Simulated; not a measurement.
in.yaml

```yaml
crystal:
  periodic: [false, false, false]
  atoms:
    - {symbol: Ta, position_ang: [0.000000, 0.000000, 0.365457]}
    - {symbol: Si, position_ang: [0.000000, 0.000000, -2.135346]}
    - {symbol: H, position_ang: [0.000000, 1.185653, -3.053946]}
    - {symbol: H, position_ang: [0.000000, -1.185653, -3.053946]}
basis:
  gaussian: {orbitals: def2-SVP}
magnetization: {spin_polarized: true, initial_magnetization: 3}
correlation: {method: mp2, electrons: outside_noble_gas}
```

```sh
$ dft run in.yaml --threads 1 --pin off --events-out ev --progress --plain --max-ram 2393MiB
```

Task: Roughly how long does this take on 1 thread of Arm Neoverse V2, shared host, and how much host memory?

Result: 15 s wall and 0.18 GiB.

```
587 factors; integrals over basis functions are off by at most 1.2e-3 eV
mean field evaluation 1: about -9417.3824 eV, gradient 1.8e1 eV
mean field evaluation 2: about -9417.3858 eV, gradient 1.8e1 eV
mean field evaluation 4: about -9420.9493 eV, gradient 3.1e0 eV
mean field evaluation 8: about -9421.3341 eV, gradient 1.4e0 eV
mean field evaluation 16: about -9422.3645 eV, gradient 4.3e-5 eV
mean field evaluation 32: about -9422.3660 eV, gradient 8.6e-3 eV
mean field evaluation 64: about -9374.9590 eV, gradient 4.1e2 eV
mean field evaluation 96: about -9421.5175 eV, gradient 1.2e-6 eV
mean field evaluation 128: about -9421.5495 eV, gradient 4.7e-2 eV
mean field evaluation 160: about -9421.5490 eV, gradient 3.5e-1 eV
mean field evaluation 192: about -9421.3086 eV, gradient 5.3e-1 eV
mean field evaluation 224: about -9421.5175 eV, gradient 1.0e-3 eV
mean field evaluation 256: about -9422.3506 eV, gradient 3.2e-1 eV
mean field evaluation 288: about -9422.3656 eV, gradient 1.3e-2 eV
mean field evaluation 320: about -9422.3374 eV, gradient 5.7e-1 eV
mean field evaluation 352: about -9422.3644 eV, gradient 2.3e-2 eV
mean field evaluation 384: about -9422.3683 eV, gradient 5.6e-3 eV
mean field evaluation 416: about -9419.7434 eV, gradient 3.2e0 eV
mean field evaluation 448: about -9421.9881 eV, gradient 5.4e-6 eV
mean field evaluation 480: about -9422.3685 eV, gradient 2.4e-3 eV
mean field evaluation 512: about -9421.9671 eV, gradient 4.5e-1 eV
mean field evaluation 544: about -9421.9823 eV, gradient 2.0e-1 eV
mean field evaluation 576: about -9421.9870 eV, gradient 5.8e-2 eV
mean field evaluation 608: about -9420.5677 eV, gradient 1.6e0 eV
mean field evaluation 640: about -9421.5171 eV, gradient 4.9e-2 eV
mean field evaluation 672: about -9421.4408 eV, gradient 1.7e0 eV
mean field evaluation 704: about -9421.2105 eV, gradient 5.2e-1 eV
mean field -9422.36855128 eV, -346.2656575488 hartree, gradient 6.0e-10 eV, S^2 4.597362; 40 other end points of the search recorded, 0 dependent functions left out
9 core orbitals not correlated: weight in the atoms' cores, before any rotation towards them, 0.999 or more for the frozen orbitals, at most 0.000 for the correlated occupied ones
reference -9422.36855128 eV, -346.2656575488 hartree; 7, 4 occupied and 44, 47 virtual orbitals, 587 factors
second order -3.83797665 eV of doubles, -0.00000000 eV of singles
Total energy: -9426.20652793 eV, -346.4067005893 hartree
```
